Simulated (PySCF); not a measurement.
Structure from 2D NMR

Compound of formula C₅H₈O. Correlations simulated from computed shifts and couplings:

HSQC (one-bond C–H):
```tsv
δH	δC	$^{1}J$(C,H) (Hz)
6.81	138.8	159
6.10	138.2	161
5.81	140.6	164
5.50	127.1	166
5.44	127.1	171
4.32	60.8	145
```

COSY cross peaks (|J| ≥ 2 Hz):
```tsv
δH	δH	abs. J (Hz)	bonds
6.81	6.10	12.6	3
6.81	5.50	17.9	3
6.81	5.44	11.4	3
6.10	5.81	12.6	3
5.81	4.32	8.5	3
```

HMBC (two and three bonds, |J| ≥ 2.5 Hz):
```tsv
δH	δC [abs. J in Hz]
6.81	140.6 [3.3], 138.2 [5.1]
6.10	138.8 [4.0], 127.1 [6.2], 60.8 [10.0]
5.81	138.8 [10.9]
5.50	138.2 [9.4]
5.44	138.2 [14.0]
4.32	140.6 [3.1], 138.2 [5.1]
```

How the numbers were obtained: geometry from PBE0-D3(BJ)/def2-SVP, σ from GIAO-PBE0/pcSseg-1, J: B3LYP/pcJ-1 (without the spin–dipole term), in PySCF 2.14 (non-relativistic, gas phase, single conformer, fast rotation and ring inversion assumed for equivalent nuclei).

Shifts are taken against calculated references (same method and geometry level): TMS for $^{1}$H (σref 31.27) and $^{13}$C (σref 184.41).

Exchangeable hydrogens are left out of these lists, and C,H couplings along chains are those of one rotamer, so weak HMBC peaks may be missing or extra.

Work out the connectivity.

Answers

SMILES C=C/C=C\CO.

Mapped SMILES: `[CH2:1]=[CH:2]/[CH:3]=[CH:4]\[CH2:5][OH:6]`. Each H is labelled by its parent atom. Ha(C1) is cis to C3; Hb(C1) is trans to C3.

δC 140.6 is C4, an alkene CH (δH 5.81). δC 138.8 is C2, an alkene CH (δH 6.81). δC 138.2 is C3, an alkene CH (δH 6.10). δC 127.1 is C1, a terminal =CH2 carbon (δH 5.50, 5.44). δC 60.8 is C5, an allylic sp3 CH2 bonded to O (δH 4.32). COSY links 6.81–6.10, 6.81–5.50, 6.81–5.44, 6.10–5.81, 5.81–4.32.

The shifts were computed for this structure.

OH and NH positions are those of a molecule without intermolecular hydrogen bonds; in solution they move with solvent, concentration and temperature, and exchange usually removes their couplings. Unscaled 3J(H,H) at this level run about 10 % above measured values. Shifts are as computed. Against solution values, carbons near 30 ppm lie about +2 ppm off and those near 130 ppm about +5 ppm. Of 1211 compounds with measured shifts, 218 miss one by over three times the rms of a fit or turn the order of signals round; such compounds aren't used in these exercises. Couplings across =CH–CH2 type bonds come from one rotamer and its mirror image, and can be 1–2 Hz further off.

Wall-clock times with 14 atoms in the input: PBE0/pcSseg-1 NMR shielding, 12 s; B3LYP/pcJ-1 indirect spin-spin coupling, 29 s. They ran on one thread (processor not recorded). Each time covers all that its run computed.
